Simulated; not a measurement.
# Worked example: C3H7FO + C4H5F → C3H8O + C4H4F2

Species: C3H7FO `CCOCF`, singlet; C4H5F `FC1C=CC1`, singlet; C3H8O (methoxyethane) `CCOC`, singlet; C4H4F2 `FC1=CC(F)C1`, singlet. The partners trade F for H; both sit on C, so the bond types are kept.

Shapes, held fixed at every level: PBE0-D4/def2-TZVP. Flexible molecules stand in one conformer, not always the lowest. Programs: an electronic-structure code. The zero-point and thermal change to 298 K, harmonic and unscaled (PBE0-D4/def2-TZVP), is -1.8 kJ/mol.

At CCSD(T)/CBS estimate; 1 Eh = 2625.50 kJ/mol:

```
species  energy (Eh)
 C3H7FO  -293.323005
  C4H5F  -254.945149
  C3H8O  -194.128618
 C4H4F2  -354.132737
```

Question: Work out ΔH(298 K) of the reaction at this level.

Answer: 
1. Products less reactants: (-194.128618) + (-354.132737) − [(-293.323005) + (-254.945149)] = 0.006799 Eh = +17.9 kJ/mol.
2. With the thermal change: +17.9 + (-1.8) = +16.1 kJ/mol.

Other levels give +7.6 (PBE0-D4/def2-TZVPP) to +23.3 kJ/mol (HF/def2-SVP). No measured value is set beside it here. The CBS estimate extrapolates MP2 from def2-TZVPP and def2-QZVPP and adds CCSD(T) − MP2 in the triple-zeta set, cores frozen.

Run times: 24 of the runs behind this (inputs of 10 to 12 atoms) took 1.9 s to 5.2 min of wall time each (median 6.5 s), on 2 to 4 threads of Arm Neoverse V2 (where recorded). Some hosts were shared, and the program was a development build.
